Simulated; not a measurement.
Species: bismuth atom, Bi, charge 0, multiplicity 4.

Basis-set convergence of Hartree-Fock and MP2 correlation energies (hartree) with the program. Cores are frozen in the correlated levels unless marked. Open shells are spin-unrestricted. Spin-orbit coupling is left out. Frozen are the shells of the preceding noble gas and the d and f shells that filled before the atom's block. In def2 rows, elements after Kr have scalar-relativistic effective core potentials.

| basis | functions | E(HF) | E(corr, MP2) |
|---|---|---|---|
| def2-SVPD | 32 | -213.59123 | -0.03840 |
| def2-TZVPPD | 56 | -213.59380 | -0.05080 |
| def2-QZVPPD | 88 | -213.59451 | -0.05581 |

Extrapolating the two largest sets (X = 3 and 4) as X^-3: E(corr) = (64·(-0.05581) - 27·(-0.05080))/37 = -0.0595 Eh, an estimate of the basis-set limit. The largest set recovers 93.9 % of it, the smallest 64.6 %.
